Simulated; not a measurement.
A run for the program: R-PBE0/def2-TZVPPD on SiH4 (SMILES [SiH4]) with ghost functions. Files ending in .json are basis or fitting sets from the Basis Set Exchange.

Input:
```yaml
crystal:
  periodic: [false, false, false]
  atoms:
    - {symbol: Si, position_ang: [0.02133810, 0.09222757, 0.17658511]}
    - {symbol: H, position_ang: [-0.65051746, -1.10977309, 0.72361901]}
    - {symbol: H, position_ang: [0.49347010, 0.92815319, 1.30420815]}
    - {symbol: H, position_ang: [-0.93864319, 0.86205424, -0.64424828]}
    - {symbol: H, position_ang: [1.17498436, -0.32248442, -0.65109182]}
basis:
  gaussian:
    orbitals: def2-TZVPPD.json
    ghost_atoms:
      - {symbol: C, position_ang: [-0.25321808, -0.45479510, 3.93459398]}
      - {symbol: O, position_ang: [0.06094944, 0.09216306, 4.95359850]}
      - {symbol: H, position_ang: [-1.22693388, -0.26839143, 3.44086533]}
      - {symbol: H, position_ang: [0.41113854, -1.17994823, 3.42537333]}
hamiltonian:
  xc: {name: PBE0}
scf: {lower_state_search: off}
```

Program output:

```
Functional definition: PBE0
[...]
these checks for a lower state are left out or cut short: stability, starts, cluster_reference, orbital_swaps, neighbouring_geometries, increment
integrals: 0.11 GiB planned
1000 factors; their error is unknown
mean field: 1.02 GiB planned
mean field evaluation 1: about -7938.8139 eV, gradient 8.9e0 eV
mean field evaluation 2: about -7939.0417 eV, gradient 4.0e0 eV
mean field evaluation 4: about -7939.0890 eV, gradient 8.5e-2 eV
mean field evaluation 8: about -7939.1037 eV, gradient 3.0e-4 eV
mean field -7939.10367798 eV, -291.7566788481 hartree, gradient 3.0e-6 eV, S^2 0.000000; 0 other end points of the search recorded, 0 dependent functions left out
reference -7939.10370590 eV, -291.7566798741 hartree; 9, 9 occupied and 218, 218 virtual orbitals, 1000 factors
Total energy: -7939.10370590 eV, -291.7566798741 hartree
Checks for a lower state left out: stability, starts, cluster_reference, orbital_swaps, neighbouring_geometries, increment
```

Self-consistency was reached.

Cost: about 3 core-seconds (a rough figure).
